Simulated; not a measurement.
Reaction: C3H4 (prop-1-yne, SMILES C#CC) → C3H3 (SMILES C(C)#[C], doublet) + H (doublet) (the C-H bond breaks)
Each species at its own B3LYP-D3(BJ)/def2-TZVP minimum.

Property: bond dissociation energy (0 K, harmonic B3LYP-D3(BJ) zero-point energies), in kcal/mol. Open shells are spin-unrestricted; no spin-orbit coupling. CBS(X,Y): correlation extrapolated as X^-3, Hartree-Fock from the larger set. A bracket is a step between two methods taken in the basis named. The functionals are non-relativistic, so their misses hold any scalar relativity. 'core' is core correlation in cc-pwCVTZ, 'X2C' scalar relativity in cc-pVTZ-DK, both at CCSD(T). Where a partner has so few electrons that a lower coupled-cluster level is exact, that level stands in. The UHF reference of C3H3 ([C]#CC, doublet) is spin-contaminated (<S^2> up to 0.09 over the pure value in the sets run). The determinant of C3H3 ([C]#CC, doublet) is a saddle point of the SCF energy; a lower one exists, which strains HF and MP2.

CCSD(T)/CBS(cc-pVTZ,cc-pVQZ) + [CCSDT(Q) - CCSD(T)]/cc-pVDZ + core + X2C gives 131.6 kcal/mol.

Task: What does PBE/def2-TZVPD give here, and how do the other levels compare?

Result: PBE gives 127.0 kcal/mol, 4.6 kcal/mol below it. Differences of the others: r2SCAN/def2-TZVPD -4.8; B3LYP/def2-TZVPD -1.6; PBE0/def2-TZVPD -2.4; wB97M-V/def2-TZVPD 0.8; CCSD(T)/CBS(cc-pVTZ,cc-pVQZ) + core + X2C 0.6 kcal/mol. Nearer than PBE: B3LYP/def2-TZVPD, PBE0/def2-TZVPD, wB97M-V/def2-TZVPD, CCSD(T)/CBS(cc-pVTZ,cc-pVQZ) + core + X2C.
